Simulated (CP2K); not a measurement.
**BHF2 (SMILES FBF) at PBE0/def2-TZVPP**

Aim: the vertical ionisation energy of BHF2 at PBE0/def2-TZVPP, from 2 runs. 

Program for the calculation: CP2K 2026.2.

1 further run of the same task is left out (set aside as unsound or not needed).

### Step 1. The molecule

The species is BHF2 (4 atoms), meant as a singlet with charge 0. SMILES: `FBF`. The coordinates come from a PBE0-D4/def2-TZVP relaxation.

Bond lengths: F1–B2 1.313 Å, B2–F3 1.313 Å, B2–H4 1.191 Å. Angles: F1–B2–F3 118.1°, F1–B2–H4 121.0°, F3–B2–H4 121.0°.

### Step 2. A single-point energy at PBE0/def2-TZVPP

calc.inp reads:

```
&GLOBAL
  PROJECT_NAME calc
  RUN_TYPE ENERGY
  PRINT_LEVEL MEDIUM
&END GLOBAL

&FORCE_EVAL
  METHOD QUICKSTEP
  &DFT
    BASIS_SET_FILE_NAME ./def2_tzvpp.basis
    POTENTIAL_FILE_NAME POTENTIAL
    &QS
      METHOD GAPW
      EPS_DEFAULT 1.0E-10
    &END QS
    &MGRID
      CUTOFF 280
      REL_CUTOFF 50
      NGRIDS 4
    &END MGRID
    &POISSON
      PERIODIC NONE
      POISSON_SOLVER MULTIPOLE
    &END POISSON
    &SCF
      SCF_GUESS ATOMIC
      EPS_SCF 1.0E-07
      MAX_SCF 150
      ADDED_MOS 5
      &DIAGONALIZATION
        ALGORITHM STANDARD
      &END DIAGONALIZATION
      &MIXING
        METHOD DIRECT_P_MIXING
        ALPHA 0.4
      &END MIXING
    &END SCF
    &XC
      &XC_FUNCTIONAL
        &HYB_GGA_XC_PBEH
        &END HYB_GGA_XC_PBEH
      &END XC_FUNCTIONAL
      &HF
        FRACTION 0.25
        &SCREENING
          EPS_SCHWARZ 1.0E-10
        &END SCREENING
        &MEMORY
          MAX_MEMORY 1050
        &END MEMORY
      &END HF
    &END XC
    &PRINT
      &MOMENTS
        PERIODIC F
        REFERENCE COM
        MAX_MOMENT 1
      &END MOMENTS
      &MO ON
        ENERGIES T
        OCCUPATION_NUMBERS T
        NDIGITS 6
        &EACH
          QS_SCF 0
        &END EACH
        ADD_LAST NUMERIC
      &END MO
      &LOWDIN ON
      &END LOWDIN
      &HIRSHFELD OFF
      &END HIRSHFELD
    &END PRINT
  &END DFT
  &SUBSYS
    &CELL
      ABC 9.2 8.5 8.2
      PERIODIC NONE
    &END CELL
    &COORD
      F      5.724850     4.919850     3.569750
      B      4.568650     4.431950     3.956850
      F      3.475150     4.991650     3.492750
      H      4.513550     3.508350     4.707250
    &END COORD
    &KIND F
      BASIS_SET def2-TZVPP
      POTENTIAL ALL
      LEBEDEV_GRID 194
      RADIAL_GRID 100
    &END KIND
    &KIND B
      BASIS_SET def2-TZVPP
      POTENTIAL ALL
      LEBEDEV_GRID 194
      RADIAL_GRID 100
    &END KIND
    &KIND H
      BASIS_SET def2-TZVPP
      POTENTIAL ALL
      LEBEDEV_GRID 194
      RADIAL_GRID 100
    &END KIND
  &END SUBSYS
&END FORCE_EVAL
```

Command:

```bash
OMP_NUM_THREADS=1 cp2k.psmp -i calc.inp -o calc.out
```

Output:

```text
CP2K| version string:                                       CP2K version 2026.2
[...]
 GLOBAL| Method name                                                        CP2K
[...]
 GLOBAL| Run type                                                         ENERGY
[...]
 DFT| Spin restricted Kohn-Sham (RKS) calculation                            RKS
 DFT| Multiplicity                                                             1
[...]
 DFT| Charge                                                                   0
[...]
 FUNCTIONAL| HYB_GGA_XC_PBEH:
[...]
 QS| Method:                                                                GAPW
[...]
 QS| Density cutoff [a.u.]:                                                140.0
[...]
 QS| Relative density cutoff [a.u.]:                                        25.0
[...]
                             - Atoms:                                          4
[...]
                             - Spherical basis functions:                    107
[...]
 Number of electrons:                                                         24
[...]
     1 P_Mix/Diag. 0.40E+00    7.2     0.45343333      -225.3329424061 -2.25E+02
[...]
    13 DIIS/Diag.  0.13E-06    1.3     0.00000006      -225.1210067803 -5.97E-13
  *** SCF run converged in    13 steps ***
[...]
  Overlap energy of the core charge distribution:               0.00001727777815
  Self energy of the core charge distribution:               -226.78959113727268
  Core Hamiltonian energy:                                    -15.20499447606332
  Hartree energy:                                              50.92715793514044
  Exchange-correlation energy:                                 -7.35444885828109
  Hartree-Fock Exchange energy:                                -6.10767885740461
[...]
                     Mulliken Population Analysis
 #  Atom  Element  Kind  Atomic population                           Net charge
       1     F        1          9.222548                             -0.222548
       2     B        2          4.518552                              0.481448
       3     F        1          9.222501                             -0.222501
       4     H        3          1.036399                             -0.036399
 # Total charge                             24.000000                  0.000000
[...]
  Dipole moment [Debye]
    X= -0.4189578E-01 Y= -0.6920665E+00 Z=  0.5630873E+00  Total=      0.8931845
 ENERGY| Total FORCE_EVAL ( QS ) energy [hartree]           -225.121006780290088
[...]
```

Run time: 24 s. Hardware: 1 thread of Intel Xeon Platinum 8488C (Sapphire Rapids), shared host; peak memory 0.58 GiB.

### Step 3. The doublet cation

calc.inp reads:

```
&global
    project calc
    run_type ENERGY
    print_level MEDIUM
&end

&force_eval
    method QUICKSTEP
    &dft
        basis_set_file_name ./def2_tzvpp.basis
        potential_file_name POTENTIAL
        charge 1
        multiplicity 2
        unrestricted_kohn_sham T
        &qs
            method GAPW
            eps_default 1.0E-10
        &end
        &mgrid
            cutoff 280
            rel_cutoff 50
            ngrids 4
        &end
        &poisson
            periodic NONE
            poisson_solver MULTIPOLE
        &end
        &scf
            scf_guess ATOMIC
            eps_scf 1.0E-06
            max_scf 40
            &ot
                minimizer DIIS
                preconditioner FULL_ALL
            &end
            &outer_scf
                eps_scf 1.0E-06
                max_scf 8
            &end
        &end
        &xc
            &xc_functional
                &hyb_gga_xc_pbeh
                &end
            &end
            &hf
                fraction 0.25
                &screening
                    eps_schwarz 1.0E-10
                &end
                &memory
                    max_memory 1050
                &end
            &end
        &end
        &print
            &moments
                periodic F
                reference COM
                max_moment 1
            &end
            &mo_cubes
                nlumo 3
                nhomo -1
                write_cube F
            &end
            &lowdin ON
            &end
            &hirshfeld OFF
            &end
        &end
    &end
    &subsys
        &cell
            abc 9.2 8.5 8.2
            periodic NONE
        &end
        &coord
            F      1.154300     0.456900    -0.361900
            B     -0.001900    -0.031000     0.025200
            F     -1.095400     0.528700    -0.438900
            H     -0.057000    -0.954600     0.775600
        &end
        &topology
            &center_coordinates
            &end
        &end
        &kind F
            basis_set def2-TZVPP
            potential ALL
            lebedev_grid 194
            radial_grid 100
        &end
        &kind B
            basis_set def2-TZVPP
            potential ALL
            lebedev_grid 194
            radial_grid 100
        &end
        &kind H
            basis_set def2-TZVPP
            potential ALL
            lebedev_grid 194
            radial_grid 100
        &end
    &end
&end
```

Command:

```bash
OMP_NUM_THREADS=1 cp2k.psmp calc.inp > calc.out
```

Output, cut to the lines that bear on the results:

```text
CP2K| version string:                                       CP2K version 2026.2
[...]
 GLOBAL| Method name                                                        CP2K
[...]
 GLOBAL| Run type                                                         ENERGY
[...]
 DFT| Spin unrestricted (spin-polarized) Kohn-Sham calculation               UKS
 DFT| Multiplicity                                                             2
[...]
 DFT| Charge                                                                   1
[...]
 FUNCTIONAL| HYB_GGA_XC_PBEH:
[...]
 QS| Method:                                                                GAPW
[...]
 QS| Density cutoff [a.u.]:                                                140.0
[...]
 QS| Relative density cutoff [a.u.]:                                        25.0
[...]
                             - Atoms:                                          4
[...]
                             - Spherical basis functions:                    107
[...]
 Number of electrons:                                                         12
[...]
     1 OT DIIS     0.15E+00    6.9     0.15719305      -213.3808637531 -2.13E+02
[...]
    17 OT DIIS     0.15E+00    2.1     0.00000091      -224.6069306757 -1.29E-09
  *** SCF run converged in    17 steps ***
[...]
  Overlap energy of the core charge distribution:               0.00001727777815
  Self energy of the core charge distribution:               -226.78959113727268
  Core Hamiltonian energy:                                    -15.78075745071606
  Hartree energy:                                              51.69953651747115
  Exchange-correlation energy:                                 -7.07349237554906
  Hartree-Fock Exchange energy:                                -5.99740174625154
[...]
                     Mulliken Population Analysis
 #  Atom  Element  Kind  Atomic population (alpha,beta) Net charge  Spin moment
       1     F        1         4.602175     4.347686     0.050139     0.254490
       2     B        2         2.220709     2.134526     0.644766     0.086183
       3     F        1         4.602073     4.348023     0.049904     0.254049
       4     H        3         0.575043     0.169766     0.255191     0.405278
[...]
  Dipole moment [Debye]
    X= -0.1751619E+00 Y= -0.2938777E+01 Z=  0.2389465E+01  Total=      3.7916532
[...]
 HOMO - LUMO gap [eV] :    3.308761
 ENERGY| Total FORCE_EVAL ( QS ) energy [hartree]           -224.606930675737743
[...]
```

It took 2.2 min on 1 thread of Intel Xeon Platinum 8488C (Sapphire Rapids), shared host; peak memory 0.67 GiB.

### Step 4. What came out

At PBE0/def2-TZVPP:

```
                                          quantity          value
                        singlet BHF2: total energy  -225.12101 Eh
                       singlet BHF2: dipole moment         0.89 D
                         singlet BHF2: HOMO energy      -10.85 eV
                         singlet BHF2: LUMO energy       -0.31 eV
                       singlet BHF2: HOMO–LUMO gap       10.54 eV
                      doublet cation: total energy  -224.60693 Eh
doublet cation: HOMO energy (highest over α and β)      -20.38 eV
 doublet cation: LUMO energy (lowest over α and β)      -17.07 eV
                              doublet cation: ⟨S²⟩          0.756
vertical ionisation energy (to the doublet cation)      13.989 eV
```

What this shows: The vertical ionisation energy comes to 13.99 eV (323 kcal/mol). −ε(HOMO) before ionisation, 10.85 eV, is 3.14 eV below this ionisation energy.
